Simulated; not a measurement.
Born–Oppenheimer molecular dynamics of C₂HNO₂ (6 atoms, charge 0, multiplicity 1). It starts at the highest image of a converged band, a first-order saddle point between two minima.

These are results of an electronic-structure code, RKS PBE0-D4/def2-SVP, not measurements.

```
ensemble                      : NVE (velocity Verlet)
time step                     : 0.5 fs
steps asked                   : 200
starting velocities drawn for : 100 K
seed                          : 6260
```

First frame:

```xyz
6
Properties=species:S:1:pos:R:3
N 1.290 -1.959 0.670
C 0.754 -0.925 0.775
O 0.174 0.191 0.868
C -0.760 0.939 -0.792
O -0.262 1.040 -1.798
H -1.155 0.650 0.231
```

Task: What does the run give?

Result: The run went to its last step.

```yaml
steps_done: 200
time_covered: 100 fs
mean_temperature_over_the_second_half: 2283 K
spread_of_the_potential_energy_over_the_second_half: 47.8 meV per atom
mean_potential_energy_of_the_second_half_above_the_start: -188.8 meV per atom
```

The conserved energy stayed within 3.5 meV per atom of its start (net change 0.63 meV per atom), so there is no drift, though single steps change it by up to 24 meV in the whole system, a sign of fast motions only just resolved. The system heated up, since it started high on the potential surface and ran downhill. A run of 0.1 ps of so small a system gives no equilibrium averages. The orbitals stay closed-shell, which can raise the energy where a bond breaks towards radicals; this wasn't checked here.

Task: What happens to the structure?

Result: The step under study would form O3–H6 and break C4–H6. These pairs go: O3–H6 1.54 → 0.84 Å, C4–H6 1.13 → 5.38 Å. In the last frame they stand as after the step (other bonds may differ from the relaxed reactants and products). It ends as CHNO + CO. Pairs count as bonded within 1.25 times the sum of covalent radii (0.12 Å more for H–H). This is one draw of velocities; another would differ in detail.

Task: How do temperature and energy run in time?

Result: 
```csv
time (fs),T (K),potential energy less start (eV),conserved less start (meV/atom)
0.0,100,0.000,0.00
3.0,70,0.016,0.03
6.0,75,0.013,0.01
9.0,76,0.012,0.01
12.0,78,0.012,0.04
15.0,201,-0.052,0.05
18.0,638,-0.277,0.19
21.0,1851,-0.914,-1.46
24.0,1987,-0.988,-2.05
27.0,1565,-0.756,0.21
30.0,2079,-1.023,0.04
33.0,1596,-0.759,2.48
36.0,2654,-1.323,-0.44
39.0,1906,-0.931,0.40
42.0,2445,-1.225,-2.13
45.0,2916,-1.465,-1.54
48.0,1652,-0.799,0.51
51.0,3020,-1.531,-3.50
54.0,3154,-1.595,-2.69
57.0,1576,-0.760,0.51
60.0,2995,-1.513,-2.65
63.0,2882,-1.459,-3.47
66.0,1672,-0.810,0.48
69.0,2890,-1.451,-1.47
72.0,2210,-1.102,-1.86
75.0,1694,-0.822,0.42
78.0,2618,-1.306,-0.64
81.0,1902,-0.925,1.15
84.0,2010,-0.986,0.26
87.0,2216,-1.094,-0.03
90.0,1578,-0.746,2.94
93.0,2394,-1.187,-0.18
96.0,1967,-0.964,0.26
99.0,1848,-0.902,0.26
```

The run took 3.8 min on 1 CPU thread of a shared host.
